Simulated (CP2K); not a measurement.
**PM3 run of H2S2 (SMILES SS)**

What is the vertical ionisation energy of H2S2 at PM3? 

Program for the calculation: CP2K 2026.2.

7 further runs of the same task are left out: 5 that didn't finish, 2 set aside as unsound or not needed.

## (1) The molecule

H2S2 has 4 atoms, charge 0, and is taken as a singlet. SMILES: `SS`. The coordinates come from a PBE0-D4/def2-TZVP relaxation.

Bond lengths: S1–S2 2.046 Å, S1–H3 1.347 Å, S2–H4 1.347 Å. Angles: S1–S2–H4 98.6°, S2–S1–H3 98.6°.

## (2) The energy at PM3

mol.inp

```
&GLOBAL
  PROJECT_NAME mol
  RUN_TYPE ENERGY
  PRINT_LEVEL MEDIUM
&END

&FORCE_EVAL
  METHOD QS
  &DFT
    ! Quickstep
    &QS
      METHOD PM3
      EPS_DEFAULT 1.0E-10
      &SE
        &COULOMB
          CUTOFF [angstrom] 50
          RC_RANGE [angstrom] 0
        &END
        &EXCHANGE
          CUTOFF [angstrom] 50
          RC_RANGE [angstrom] 0
        &END
      &END
    &END
    &POISSON
      PERIODIC NONE
      POISSON_SOLVER ANALYTIC
    &END
    &SCF
      SCF_GUESS ATOMIC
      EPS_SCF 1.0E-07
      MAX_SCF 30
      &OT
        MINIMIZER DIIS
        PRECONDITIONER FULL_ALL
      &END
      &OUTER_SCF
        EPS_SCF 1.0E-07
        MAX_SCF 10
      &END
    &END
    ! extra output
    &PRINT
      &MOMENTS
        PERIODIC F
        REFERENCE COM
        MAX_MOMENT 1
      &END
      &MO_CUBES
        NLUMO 5
        NHOMO -1
        WRITE_CUBE F
      &END
      &HIRSHFELD OFF
      &END
    &END
  &END
  &SUBSYS
    ! vacuum box
    &CELL
      ABC 13.4 14.5 13.9
      PERIODIC NONE
    &END
    &COORD
      S      0.784480    -0.789210     0.166690
      S      0.060220     1.121560     0.067360
      H     -0.225420    -1.352590     0.856880
      H     -0.619290     1.020250    -1.090950
    &END
    &TOPOLOGY
      &CENTER_COORDINATES
      &END
    &END
  &END
&END
```

The run is started by

```sh
$ OMP_NUM_THREADS=1 cp2k.psmp mol.inp > mol.out
```

The program printed, cut to the lines that bear on the results:

```text
CP2K| version string:                                       CP2K version 2026.2
[...]
 GLOBAL| Method name                                                        CP2K
[...]
 GLOBAL| Run type                                                         ENERGY
[...]
                             - Atoms:                                          4
[...]
                             - Spherical basis functions:                     10
[...]
 Number of electrons:                                                         14
[...]
     1 OT DIIS     0.15E+00    0.0     0.37828891       -13.3181463389 -1.33E+01
[...]
     1 OT DIIS     0.15E+00    0.0     0.00000007       -14.8069925884 -5.33E-14
  *** SCF run converged in     1 steps ***
  Core-core repulsion energy [eV]:                            364.08325824445859
  Core Hamiltonian energy [eV]:                              -605.94250104240894
  Two-electron integral energy [eV]:                         -322.11903257144195
  Electronic energy [eV]:                                    -767.00201732812991
  Total energy [eV]:                                         -402.91875908367138
  Atomic reference energy [eV]:                               403.33158634687169
  Heat of formation [kcal/mol]:                                 9.52002360361239
[...]
 SE_DIPOLE| Moment [Debye]          1.74396722       0.68615526       0.48323612
 SE_DIPOLE| Derivative [a.u.]       0.00000000       0.00000000       0.00000000
 *** WARNING in qs_scf_post_se.F:140 :: Printing of MO cube files not ***
 *** implemented for Semi-Empirical method.                           ***
 ENERGY| Total FORCE_EVAL ( QS ) energy [hartree]            -14.806992588382908
[...]
```

Wall time 1.2 s (1 thread of Intel Xeon Platinum 8488C (Sapphire Rapids), shared host); peak memory 0.2 GiB.

## (3) The doublet cation, same level

gas.inp

```
&GLOBAL
 PROJECT_NAME gas
 RUN_TYPE ENERGY
 PRINT_LEVEL MEDIUM
&END GLOBAL

&FORCE_EVAL
 METHOD QUICKSTEP
 &DFT
  CHARGE 1
  MULTIPLICITY 2
  UNRESTRICTED_KOHN_SHAM T
  # Quickstep
  &QS
   METHOD PM3
   EPS_DEFAULT 1.0E-10
   &SE
    &COULOMB
     CUTOFF [angstrom] 50
     RC_RANGE [angstrom] 0
    &END COULOMB
    &EXCHANGE
     CUTOFF [angstrom] 50
     RC_RANGE [angstrom] 0
    &END EXCHANGE
   &END SE
  &END QS
  &POISSON
   PERIODIC NONE
   POISSON_SOLVER ANALYTIC
  &END POISSON
  &SCF
   SCF_GUESS ATOMIC
   EPS_SCF 1.0E-07
   MAX_SCF 30
   &OT ON
    MINIMIZER DIIS
    PRECONDITIONER FULL_ALL
   &END OT
   &OUTER_SCF
    EPS_SCF 1.0E-07
    MAX_SCF 10
   &END OUTER_SCF
  &END SCF
  # extra output
  &PRINT
   &MOMENTS
    PERIODIC F
    REFERENCE COM
    MAX_MOMENT 1
   &END MOMENTS
   &MO_CUBES
    NLUMO 5
    NHOMO -1
    WRITE_CUBE F
   &END MO_CUBES
   &HIRSHFELD OFF
   &END HIRSHFELD
  &END PRINT
 &END DFT
 &SUBSYS
  &CELL
   ABC [angstrom] 13.4 14.5 13.9
   PERIODIC NONE
  &END CELL
  &COORD
   S      0.784480    -0.789210     0.166690
   S      0.060220     1.121560     0.067360
   H     -0.225420    -1.352590     0.856880
   H     -0.619290     1.020250    -1.090950
  &END COORD
  &TOPOLOGY
   &CENTER_COORDINATES
   &END CENTER_COORDINATES
  &END TOPOLOGY
 &END SUBSYS
&END FORCE_EVAL
```

The run is started by

```sh
$ OMP_NUM_THREADS=1 cp2k.psmp -i gas.inp > gas.out 2>&1
```

The program printed, cut to the lines that bear on the results:

```text
CP2K| version string:                                       CP2K version 2026.2
[...]
 GLOBAL| Method name                                                        CP2K
[...]
 GLOBAL| Run type                                                         ENERGY
[...]
                             - Atoms:                                          4
[...]
                             - Spherical basis functions:                     10
[...]
 Number of electrons:                                                          7
[...]
     1 OT DIIS     0.15E+00    0.0     0.20034577       -12.9042395162 -1.29E+01
[...]
    19 OT DIIS     0.15E+00    0.0     0.00000008       -14.4552055856 -3.15E-12
  *** SCF run converged in    19 steps ***
  Core-core repulsion energy [eV]:                            364.08325824445859
  Core Hamiltonian energy [eV]:                              -564.66643715888029
  Two-electron integral energy [eV]:                         -385.52593800086390
  Electronic energy [eV]:                                    -757.42940615931229
  Total energy [eV]:                                         -393.34614791485365
  Atomic reference energy [eV]:                               403.33158634687169
  Heat of formation [kcal/mol]:                               230.26969882826018
[...]
 SE_DIPOLE| Moment [Debye]          1.55606356       1.87994849       0.69287968
 SE_DIPOLE| Derivative [a.u.]       0.00000000       0.00000000       0.00000000
 *** WARNING in qs_scf_post_se.F:140 :: Printing of MO cube files not ***
 *** implemented for Semi-Empirical method.                           ***
 ENERGY| Total FORCE_EVAL ( QS ) energy [hartree]            -14.455205585587336
[...]
```

Wall time 1.6 s (1 thread of Intel Xeon Platinum 8488C (Sapphire Rapids), shared host); peak memory 0.2 GiB.

## (4) Outcome

Level: PM3.

| quantity | value |
| --- | --- |
| singlet H2S2: total energy | -14.80699 Eh |
| singlet H2S2: dipole moment | 1.94 D |
| singlet H2S2: heat of formation | 9.5 kcal/mol |
| doublet cation: total energy | -14.45521 Eh |
| doublet cation: heat of formation | 230.3 kcal/mol |
| vertical ionisation energy (to the doublet cation) | 9.573 eV |

In words: Removing an electron at fixed nuclei costs 9.57 eV (924 kJ/mol).
